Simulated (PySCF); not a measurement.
# H2S2: TDA-CAM-QTP00/ma-def2-SVP (density fitting, max memory mb 1860, spin of roots triplet)

What is the electrostatic solvation energy at fixed shape (ddCOSMO, water) of H2S2 at TDA-CAM-QTP00/ma-def2-SVP (density fitting, max memory mb 1860, spin of roots triplet)? The job is set up through a Python script.

The calculation is run with PySCF 2.14.0.

**1. The molecule**

The species is H2S2 (4 atoms), meant as a singlet with charge 0. Geometry: relaxed at GFN2-xTB.

Bond lengths: S1–S2 2.045 Å, S1–H3 1.340 Å, S2–H4 1.340 Å. Angles: S1–S2–H4 98.2°, S2–S1–H3 98.1°.

**2. The vertical excitations at TDA-CAM-QTP00/ma-def2-SVP (density fitting, max memory mb 1860, spin of roots triplet)**

File job.py:

```python
from pyscf import gto, dft, tdscf
from pyscf import df

molecule = gto.M(
    atom='''
S
S 1 2.045302
H 1 1.339774 2 98.09434
H 2 1.339902 1 98.16985 3 -95.97179
''',
    basis='ma-def2-svp',
    max_memory=1860,
    verbose=4,
    symmetry=True,
)

ks = dft.RKS(molecule, xc='hyb_gga_xc_cam_qtp_00')
ks = ks.density_fit(auxbasis=df.aug_etb(molecule, beta=2.0))
ks.kernel()

e_final = ks.e_tot
print('Final energy', e_final)

td = tdscf.TDA(ks)
td.nstates = 10
td.singlet = False
td.kernel()
td.analyze()
roots = td.e * 27.211386
```

Started as:

```console
$ OMP_NUM_THREADS=1 python job.py
```

What it wrote:

```text
PySCF version 2.14.0

[INPUT] num. atoms = 4
[INPUT] num. electrons = 34
[INPUT] charge = 0
[INPUT] spin (= nelec alpha-beta = 2S) = 0
[INPUT] symmetry True subgroup None
[INPUT] Mole.unit = angstrom
[INPUT] Symbol           X                Y                Z      unit          X                Y                Z       unit  Magmom
[INPUT]  1 S      0.000000000000   0.000000000000   0.000000000000 AA    0.000000000000   0.000000000000   0.000000000000 Bohr   0.0
[INPUT]  2 S      2.045302000000   0.000000000000   0.000000000000 AA    3.865060622025   0.000000000000   0.000000000000 Bohr   0.0
[INPUT]  3 H     -0.188644776144   0.000000000000   1.326426597860 AA   -0.356486961742   0.000000000000   2.506582994293 Bohr   0.0
[INPUT]  4 H      2.235712896765   1.319106001663  -0.137987015240 AA    4.224885068043   2.492749072413  -0.260757667549 Bohr   0.0

[... 73 lines left out ...]
converged SCF energy = -797.402631059351
Final energy -797.4026310593506
[... 77 lines left out ...]
** Transition electric dipole moments (AU) **
state          X           Y           Z        Dip. S.      Osc.
  1         0.0000      0.0000      0.0000      0.0000      0.0000
  2         0.0000      0.0000      0.0000      0.0000      0.0000
  3         0.0000      0.0000      0.0000      0.0000      0.0000
[... 6 lines of this table left out ...]
 10         0.0000      0.0000      0.0000      0.0000      0.0000

** Transition velocity dipole moments (imaginary part, AU) **
state          X           Y           Z        Dip. S.      Osc.
  1        -0.0000     -0.0000     -0.0000      0.0000      0.0000
  2        -0.0000     -0.0000     -0.0000      0.0000      0.0000
  3        -0.0000     -0.0000     -0.0000      0.0000      0.0000
[... 6 lines of this table left out ...]
 10        -0.0000     -0.0000     -0.0000      0.0000      0.0000

** Transition magnetic dipole moments (imaginary part, AU) **
state          X           Y           Z
  1        -0.0000     -0.0000     -0.0000
  2        -0.0000     -0.0000     -0.0000
  3        -0.0000     -0.0000     -0.0000
[... 6 lines of this table left out ...]
 10        -0.0000     -0.0000     -0.0000
```

Wall time 22 s (1 thread of Arm Neoverse V2, shared host); peak memory 0.29 GiB.

The roots found:

```
excited state  energy (eV)
            1        4.396
            2        4.591
            3        6.028
            4        6.158
            5        6.643
            6        7.056
            7        7.239
            8        8.384
            9        8.551
           10        8.830
```

**3. The excited states at TDA-CAM-QTP00/ma-def2-SVP (density fitting, ddCOSMO water, max memory mb 1860, spin of roots triplet)**

File input.py:

```python
from pyscf import gto, dft, tdscf, solvent
from pyscf import df

molecule = gto.M(
    atom='''
S
S 1 2.045302
H 1 1.339774 2 98.09434
H 2 1.339902 1 98.16985 3 -95.97179
''',
    max_memory=1860,
    charge=0,
    basis='ma-def2-svp',
    spin=0,
    symmetry=True,
    verbose=4,
)

mf = dft.RKS(molecule, xc='hyb_gga_xc_cam_qtp_00')
mf = mf.density_fit(auxbasis=df.aug_etb(molecule, beta=2.0))
mf = mf.ddCOSMO()
mf.with_solvent.eps = 78.3553  # water
mf.kernel()

e_final = mf.e_tot
print('E = %.10f Eh' % e_final)

td = mf.TDA()
td.nstates = 10
td.singlet = False
td.kernel()
td.analyze()
roots = td.e * 27.211386
```

Started as:

```console
$ OMP_NUM_THREADS=1 python input.py
```

What it wrote:

```text
PySCF version 2.14.0

[INPUT] num. atoms = 4
[INPUT] num. electrons = 34
[INPUT] charge = 0
[INPUT] spin (= nelec alpha-beta = 2S) = 0
[INPUT] symmetry True subgroup None
[INPUT] Mole.unit = angstrom
[INPUT] Symbol           X                Y                Z      unit          X                Y                Z       unit  Magmom
[INPUT]  1 S      0.000000000000   0.000000000000   0.000000000000 AA    0.000000000000   0.000000000000   0.000000000000 Bohr   0.0
[INPUT]  2 S      2.045302000000   0.000000000000   0.000000000000 AA    3.865060622025   0.000000000000   0.000000000000 Bohr   0.0
[INPUT]  3 H     -0.188644776144   0.000000000000   1.326426597860 AA   -0.356486961742   0.000000000000   2.506582994293 Bohr   0.0
[INPUT]  4 H      2.235712896765   1.319106001663  -0.137987015240 AA    4.224885068043   2.492749072413  -0.260757667549 Bohr   0.0

[... 73 lines left out ...]
Solvent Energy = -0.00764771418252
[... 7 lines left out ...]
Solvent Energy = -0.00498741231402261
[... 7 lines left out ...]
Solvent Energy = -0.00499289776371924
[... 7 lines left out ...]
Solvent Energy = -0.00500073736564004
[... 7 lines left out ...]
Solvent Energy = -0.00500125493306967
[... 5 lines left out ...]
converged SCF energy = -797.407063654239
[... 97 lines left out ...]
** Transition electric dipole moments (AU) **
state          X           Y           Z        Dip. S.      Osc.
  1         0.0000      0.0000      0.0000      0.0000      0.0000
  2         0.0000      0.0000      0.0000      0.0000      0.0000
  3         0.0000      0.0000      0.0000      0.0000      0.0000
[... 6 lines of this table left out ...]
 10         0.0000      0.0000      0.0000      0.0000      0.0000

** Transition velocity dipole moments (imaginary part, AU) **
state          X           Y           Z        Dip. S.      Osc.
  1        -0.0000     -0.0000     -0.0000      0.0000      0.0000
  2        -0.0000     -0.0000     -0.0000      0.0000      0.0000
  3        -0.0000     -0.0000     -0.0000      0.0000      0.0000
[... 6 lines of this table left out ...]
 10        -0.0000     -0.0000     -0.0000      0.0000      0.0000

** Transition magnetic dipole moments (imaginary part, AU) **
state          X           Y           Z
  1        -0.0000     -0.0000     -0.0000
  2        -0.0000     -0.0000     -0.0000
  3        -0.0000     -0.0000     -0.0000
[... 6 lines of this table left out ...]
 10        -0.0000     -0.0000     -0.0000
```

Wall time 24 s (1 thread of Arm Neoverse V2, shared host); peak memory 0.33 GiB.

The roots found:

```
excited state  energy (eV)
            1        4.456
            2        4.641
            3        6.188
            4        6.335
            5        6.714
            6        7.216
            7        7.388
            8        8.428
            9        8.595
           10        8.864
```

**4. Results**

At TDA-CAM-QTP00/ma-def2-SVP (density fitting, max memory mb 1860, spin of roots triplet):

```
                                                    quantity          value
                gas phase: ground-state or mean-field energy  -797.40263 Eh
      gas phase: dipole moment (CAM-QTP00 Kohn–Sham density)         1.53 D
       gas phase: HOMO energy (CAM-QTP00 Kohn–Sham orbitals)      -10.24 eV
       gas phase: LUMO energy (CAM-QTP00 Kohn–Sham orbitals)        0.85 eV
     gas phase: HOMO–LUMO gap (CAM-QTP00 Kohn–Sham orbitals)       11.09 eV
                 gas phase: lowest triplet excitation energy        4.40 eV
           ddCOSMO, water: ground-state or mean-field energy  -797.40706 Eh
 ddCOSMO, water: dipole moment (CAM-QTP00 Kohn–Sham density)         1.91 D
  ddCOSMO, water: HOMO energy (CAM-QTP00 Kohn–Sham orbitals)      -10.22 eV
  ddCOSMO, water: LUMO energy (CAM-QTP00 Kohn–Sham orbitals)        0.95 eV
ddCOSMO, water: HOMO–LUMO gap (CAM-QTP00 Kohn–Sham orbitals)       11.16 eV
                  ddCOSMO, water: solvent term in the energy   -13.1 kJ/mol
            ddCOSMO, water: lowest triplet excitation energy        4.46 eV
            energy change from gas to solvent at fixed shape      -0.121 eV
```

In words: The solvent model (ddCOSMO, water) lowers the energy by 0.12 eV (−2.8 kcal/mol) at the same shape. It holds the electrostatic part alone, without cavity or dispersion terms. Mulliken charges (gas phase) of the mean-field density run from -0.21 on S2 to +0.21 on H3; they depend strongly on the basis. Mulliken charges (ddCOSMO, water) of the mean-field density run from -0.24 on S2 to +0.24 on H4.
